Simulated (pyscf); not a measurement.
# Addition across a multiple bond or ene-type step: Cl–Ga(Cl)–Cl + ethylene (H₂C=CH₂) → Cl–CH₂–CH₂–Ga(Cl)–Cl

Gas phase, singlet surface, charge 0. Bonds broken: Cl1–Ga2. Bonds formed: Cl1–C5, Ga2–C6. Optimised with ωB97X-D3(BJ)/def2-SVP in PySCF.

Transition state (Å):

```xyz
10

Cl     0.5298    -1.3850     0.8645
Ga    -1.6263    -0.5845     0.4700
Cl    -2.7519    -2.0799    -0.5791
Cl    -2.4270     0.2191     2.2913
C      0.6233     0.3669    -0.5442
C     -0.7274     0.8028    -0.7408
H      1.2893     0.9219     0.1218
H      1.1286    -0.2237    -1.3130
H     -0.9690     1.7810    -0.3075
H     -1.1308     0.6311    -1.7462
```

One imaginary mode, 313i cm⁻¹; descent along it reached the two sides named, in the forms told below.

```json
[
 {"bond": "Cl1–Ga2", "change": "breaks", "reactant side (Å)": "2.143", "saddle": "2.334", "product side": "2.6"},
 {"bond": "Cl1–C5", "change": "forms", "reactant side (Å)": "3.3", "saddle": "2.250", "product side": "1.836"},
 {"bond": "Ga2–C6", "change": "forms", "reactant side (Å)": "2.569", "saddle": "2.049", "product side": "1.971"}
]
```

Electronic energies relative to the separated reactants (kJ/mol):

| level | barrier | reaction energy | reverse barrier |
|---|---|---|---|
| ωB97X-D3(BJ)/def2-TZVP | 32.2 | -5.3 | 37.6 |
| PBE/def2-TZVP | 32.7 | +8.4 | 24.3 |
| r²SCAN/def2-TZVP | 25.3 | +5.8 | 19.5 |
| B3LYP-D3(BJ)/def2-TZVP | 41.2 | +16.3 | 24.8 |
| PBE0-D3(BJ)/def2-TZVP | 25.1 | -7.6 | 32.8 |
| M06-2X/def2-TZVP | 41.7 | +11.6 | 30.1 |
| ωB97M-D3(BJ)/def2-TZVP | 47.5 | +11.5 | 36.1 |
| HF/def2-TZVP | 99.9 | +67.0 | 33.0 |

With ωB97M-D3(BJ)/def2-TZVP energies and thermal terms (ideal gas, 1 atm, RRHO with modes under 100 cm⁻¹ raised to 100, one conformer, R ln 2 for chiral ones without a mode under 150 cm⁻¹), in kJ/mol:

```tsv
T (K)	ΔH‡	ΔG‡	ΔH	ΔG
298	50.8	97.5	+20.5	+64.9
600	52.2	144.4	+22.9	+109.1
900	54.6	190.0	+26.9	+151.4
1200	57.2	234.8	+31.5	+192.2
```

On the reactant side the descent ends in a bound adduct (not fully relaxed), 63.1 kJ/mol under the separated species and 95.3 kJ/mol under the saddle at ωB97X-D3(BJ)/def2-TZVP. What is counted as broken (Cl–Ga) persists as a longer contact within the product, which is a single molecule. Cl–CH₂–CH₂–Ga(Cl)–Cl is closed by a dative Cl–Ga contact. One saddle was located; it need not be the lowest between these sides. Elements up to Kr have no core potential and no relativistic terms here.
